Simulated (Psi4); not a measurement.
**UDSD-PBEP86/cc-pVTZ (density fitting for correlation) run of [NH3]+ (SMILES [NH3+])**

Aim: the energy change on altering one bond length of [NH3]+ at UDSD-PBEP86/cc-pVTZ (density fitting for correlation), from 2 runs. 

Program for the calculation: Psi4 1.11.

1 further run of the same task is left out (set aside as unsound or not needed).

## Step 1: The structure to begin with

[NH3]+: 4 atoms, total charge +1, spin state doublet. SMILES: `[NH3+]`. Geometry: relaxed at GFN2-xTB.

Bond lengths: N1–H2 1.028 Å, N1–H3 1.028 Å, N1–H4 1.028 Å. Angles: H2–N1–H3 120.0°, H2–N1–H4 120.0°, H3–N1–H4 120.0°.

## Step 2: A single-point energy at UDSD-PBEP86/cc-pVTZ (density fitting for correlation)

input.json

```json
{
 "schema_name": "qcschema_input",
 "schema_version": 1,
 "molecule": {
  "schema_name": "qcschema_molecule",
  "schema_version": 2,
  "symbols": ["N", "H", "H", "H"],
  "geometry": [0.00026456, -0.00154958, -0.00062361, 0.96508313, -0.45117211, 1.62384166, -1.88114677, -0.4526272, -0.1697163, 0.91579907, 0.90532999, -1.45350175],
  "molecular_charge": 1,
  "molecular_multiplicity": 2,
  "fix_symmetry": "c1"
 },
 "driver": "energy",
 "model": {
  "method": "dsd-pbep86",
  "basis": "cc-pVTZ"
 },
 "keywords": {
  "reference": "uks",
  "puream": true,
  "e_convergence": 1e-09,
  "d_convergence": 1e-08,
  "scf_type": "pk",
  "dft_radial_points": 99,
  "dft_spherical_points": 590,
  "num_frozen_docc": 1,
  "maxiter": 200
 }
}
```

Started as:

```sh
$ psi4 --qcschema input.json -n 1 --memory 1600MB
```

stdout:

```text
[...]
  Running in c1 symmetry.
[...]
  Nuclear repulsion =   11.704920463920402
[...]
  Multiplicity = 2
[...]
  Nalpha       = 5
  Nbeta        = 4
[...]
    Number of basis functions: 72
[...]
   @UKS iter   1:   -55.99938386859213   -1.77873e-01   2.58604e-03 ADIIS/DIIS
[...]
   @UKS iter   9:   -56.02125160650727   -2.49116e-11   7.57440e-09 DIIS
[...]
   @S^2 Observed:                7.577259188E-01
[...]
    Orbital Energies [Eh]
    ---------------------
    Alpha Occupied:
       1A    -15.570382     2A     -1.475131     3A     -0.995494
       4A     -0.995424     5A     -0.850647
    Alpha Virtual:
       6A     -0.162464     7A     -0.073265     8A     -0.073258
       9A      0.112563    10A      0.112640    11A      0.162977
      12A      0.218094    13A      0.339109    14A      0.339129
      15A      0.356368    16A      0.408489    17A      0.408574
      18A      0.688058    19A      0.823735    20A      0.824216
      21A      0.824384    22A      0.968059    23A      1.158348
      24A      1.158447    25A      1.160293    26A      1.160419
[...]
  @UKS Final Energy:   -56.02125160650727
   => Energetics <=
    Nuclear Repulsion Energy =             11.7049204639204021
    One-Electron Energy =                 -95.1406272058797811
    Two-Electron Energy =                  29.6049349488735061
    DFT Exchange-Correlation Energy =      -2.1904798134213990
    Empirical Dispersion Energy =           0.0000000000000000
    VV10 Nonlocal Energy =                  0.0000000000000000
    Total Energy =                        -56.0212516065072705
[...]
 Multipole Moments:
 ------------------------------------------------------------------------------------
     Multipole            Electronic (a.u.)      Nuclear  (a.u.)        Total (a.u.)
 ------------------------------------------------------------------------------------
 L = 1.  Multiply by 2.5417464519 to convert [e a0] to [Debye]
 Dipole X            :          0.0001278           -0.0004319           -0.0003040
 Dipole Y            :         -0.0009437            0.0025217            0.0015780
 Dipole Z            :         -0.0003489            0.0010179            0.0006691
 Magnitude           :                                                    0.0017407
[...]
```

The result, in JSON:

```text
{
 "driver": "energy",
 "model": {
  "method": "dsd-pbep86",
  "basis": "cc-pVTZ"
 },
 "success": true,
 "return_result": -56.11550126086465,
 "properties": {
  "calcinfo_nbasis": 72,
  "calcinfo_nmo": 72,
  "calcinfo_nalpha": 5,
  "calcinfo_nbeta": 4,
  "calcinfo_natom": 4,
  "nuclear_repulsion_energy": 11.704920463920402,
  "return_energy": -56.11550126086465,
  "scf_one_electron_energy": -95.14062720587978,
  "scf_two_electron_energy": 29.604934948873506,
  "scf_xc_energy": -2.190479813421399,
  "scf_dipole_moment": [-0.00030404353103077875, 0.0015780036201564554, 0.0006690777066439835],
  "scf_total_energy": -56.02125160650727,
  "scf_iterations": 9
 }
}
```

Wall time 5.7 s (1 thread of Intel Xeon 6975P-C (Granite Rapids), shared host); peak memory 0.74 GiB.

## Step 3: The distorted shape, same level

h3n.inp

```
memory 1600 mb

molecule mol {
  1 2
  N     -0.145212    -0.144798     0.230332
  H      0.365348    -0.382728     1.089962
  H     -1.140812    -0.383498     0.140852
  H      0.484620     0.479080    -0.769160
  symmetry c1
  no_reorient
  no_com
}

set globals {
  basis cc-pVTZ
  reference uks
  puream true
  e_convergence 1e-09
  d_convergence 1e-08
  scf_type pk
  dft_radial_points 99
  dft_spherical_points 590
  num_frozen_docc 1
  maxiter 200
}

energy('dsd-pbep86')
```

Started as:

```sh
$ psi4 -n 1 h3n.inp h3n.out
```

h3n.out:

```text
[...]
  Running in c1 symmetry.
[...]
  Nuclear repulsion =   10.794064616452232
[...]
  Multiplicity = 2
[...]
  Nalpha       = 5
  Nbeta        = 4
[...]
    Number of basis functions: 72
[...]
   @UKS iter   1:   -55.95129338798746   -2.72619e-01   2.49423e-03 ADIIS/DIIS
[...]
   @UKS iter  11:   -55.97446016277467   -1.37561e-11   7.04666e-09 DIIS
[...]
   @S^2 Observed:                7.644147160E-01
[...]
    Orbital Energies [Eh]
    ---------------------
    Alpha Occupied:
       1A    -15.566166     2A     -1.431290     3A     -0.976722
       4A     -0.901047     5A     -0.828997
    Alpha Virtual:
       6A     -0.214608     7A     -0.107366     8A     -0.063102
       9A      0.099282    10A      0.116969    11A      0.152693
      12A      0.225235    13A      0.322290    14A      0.351528
      15A      0.398571    16A      0.411850    17A      0.422100
      18A      0.627654    19A      0.729439    20A      0.780700
      21A      0.830456    22A      0.932566    23A      1.110912
      24A      1.119438    25A      1.121641    26A      1.180170
[...]
  @UKS Final Energy:   -55.97446016277467
   => Energetics <=
    Nuclear Repulsion Energy =             10.7940646164522320
    One-Electron Energy =                 -93.5993219948619242
    Two-Electron Energy =                  28.9956116267664257
    DFT Exchange-Correlation Energy =      -2.1648144111314016
    Empirical Dispersion Energy =           0.0000000000000000
    VV10 Nonlocal Energy =                  0.0000000000000000
    Total Energy =                        -55.9744601627746690
[...]
 Multipole Moments:
 ------------------------------------------------------------------------------------
     Multipole            Electronic (a.u.)      Nuclear  (a.u.)        Total (a.u.)
 ------------------------------------------------------------------------------------
 L = 1.  Multiply by 2.5417464519 to convert [e a0] to [Debye]
 Dipole X            :          2.3468209           -2.4704919           -0.1236710
 Dipole Y            :          2.3360264           -2.4580272           -0.1220008
 Dipole Z            :         -3.7229403            3.9192504            0.1963101
 Magnitude           :                                                    0.2621381
[...]
```

Run time: 6.3 s. Hardware: 1 thread of Intel Xeon 6975P-C (Granite Rapids), shared host; peak memory 0.75 GiB.

## Step 4: Results

Level: UDSD-PBEP86/cc-pVTZ (density fitting for correlation), 1 core orbital frozen.

| quantity | value |
| --- | --- |
| first shape: total energy | -56.11550 Eh |
| first shape: HOMO energy (SCF part's orbitals) (highest over α and β) | -23.15 eV |
| first shape: LUMO energy (SCF part's orbitals) (lowest over α and β) | -8.88 eV |
| first shape: ⟨S²⟩ | 0.758 |
| distorted shape: total energy | -56.07208 Eh |
| distorted shape: HOMO energy (SCF part's orbitals) (highest over α and β) | -22.56 eV |
| distorted shape: LUMO energy (SCF part's orbitals) (lowest over α and β) | -8.31 eV |
| distorted shape: ⟨S²⟩ | 0.764 |
| energy change with the N1–H4 bond stretched from 1.028 to 1.336 Å | 1.181 eV |

In words: With the N1–H4 bond stretched from 1.028 to 1.336 Å the energy rises by 1.18 eV (27 kcal/mol). The first shape isn't relaxed at this level, so the change isn't measured from a minimum.
